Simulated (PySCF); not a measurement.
# UTPSS/aug-cc-pVTZ run of OH (SMILES [OH])

Aim: the vertical electron affinity of OH at UTPSS/aug-cc-pVTZ, from 2 runs. 

The calculation is run with PySCF 2.14.0.

2 further runs of the same task are left out: 2 set aside as unsound or not needed.

### 1 The structure to begin with

The species is OH (2 atoms), meant as a doublet with charge 0. As SMILES, `[OH]`. Geometry: relaxed at PBE0-D4/def2-TZVP.

Bond lengths: O1–H2 0.973 Å.

### 2 The energy at UTPSS/aug-cc-pVTZ

File run.py:

```python
from pyscf import gto, dft

mol = gto.M(
    atom='''
O      0.785899    -0.251617     0.405441
H     -0.785899     0.251617    -0.405441
''',
    charge=0,
    spin=1,
    max_memory=1860,
    basis='aug-cc-pvtz',
    unit='bohr',
    verbose=4,
)

mf = dft.UKS(mol)
mf.xc = 'tpss'
mf.grids.level = 5
mf.conv_tol = 1e-10
mf.kernel()
if not mf.converged:
    mf = mf.newton().run(mf.mo_coeff, mf.mo_occ)

e_tot = mf.e_tot
print('E(%s) = %.9f' % ('TPSS', e_tot))
```

On the command line:

```console
$ OMP_NUM_THREADS=1 python run.py
```

What it wrote:

```text
PySCF version 2.14.0

[INPUT] num. atoms = 2
[INPUT] num. electrons = 9
[INPUT] charge = 0
[INPUT] spin (= nelec alpha-beta = 2S) = 1
[INPUT] symmetry False subgroup None
[INPUT] Mole.unit = bohr
[INPUT] Symbol           X                Y                Z      unit          X                Y                Z       unit  Magmom
[INPUT]  1 O      0.415879840885  -0.133149982280   0.214550137573 AA    0.785899000000  -0.251617000000   0.405441000000 Bohr   0.0
[INPUT]  2 H     -0.415879840885   0.133149982280  -0.214550137573 AA   -0.785899000000   0.251617000000  -0.405441000000 Bohr   0.0

nuclear repulsion = 4.35057495881175
number of shells = 22
number of NR pGTOs = 83
number of NR cGTOs = 69
basis = aug-cc-pvtz
ecp = {}

[... 34 lines left out ...]
WARN: beta  nocc = 4  HOMO -0.369320007941115 >= LUMO -0.369319981012224
[... 38 lines left out ...]
converged SCF energy = -75.7727313366371  <S^2> = 0.75271027  2S+1 = 2.0027084
E(TPSS) = -75.772731337
```

Run time: 9.9 s. Hardware: 1 thread of Arm Neoverse V2, shared host; peak memory 0.36 GiB.

### 3 The singlet anion

File input.py:

```python
from pyscf import gto, dft

mol = gto.M(
    atom=[
    ('O', (0.415880, -0.133150, 0.214550)),
    ('H', (-0.415880, 0.133150, -0.214550)),
],
    charge=-1,
    verbose=3,
    max_memory=1860,
    basis='aug-cc-pvtz',
    spin=0,
)

myscf = dft.RKS(mol, xc='tpss')
myscf.grids.level = 5
myscf.conv_tol = 1e-10
myscf.kernel()
if not myscf.converged:
    myscf = myscf.newton().run(myscf.mo_coeff, myscf.mo_occ)

etot = myscf.e_tot
print('E(%s) = %.9f' % ('TPSS', etot))
```

On the command line:

```console
$ OMP_NUM_THREADS=1 python input.py
```

What it wrote:

```text
converged SCF energy = -75.8358662347676
E(TPSS) = -75.835866235
```

It took 5.7 s on 1 thread of Arm Neoverse V2, shared host; peak memory 0.34 GiB.

### 4 Results

Level: UTPSS/aug-cc-pVTZ.

| quantity | value |
| --- | --- |
| doublet OH: total energy | -75.77273 Eh |
| doublet OH: dipole moment | 1.61 D |
| doublet OH: HOMO energy (highest over α and β) | -7.52 eV |
| doublet OH: LUMO energy (lowest over α and β) | -5.96 eV |
| doublet OH: ⟨S²⟩ | 0.753 |
| singlet anion: total energy | -75.83587 Eh |
| singlet anion: HOMO energy | 2.23 eV |
| singlet anion: LUMO energy | 3.78 eV |
| singlet anion: HOMO–LUMO gap (to an unbound level, set by the basis) | 1.55 eV |
| vertical electron affinity (to the singlet anion) | 1.718 eV |

In words: At fixed nuclei the extra electron is bound by 1.72 eV (166 kJ/mol). The HOMO (singlet anion) lies at positive energy, 2.23 eV, as semi-local functionals often give for anions; only total energies tell whether the electron is bound.
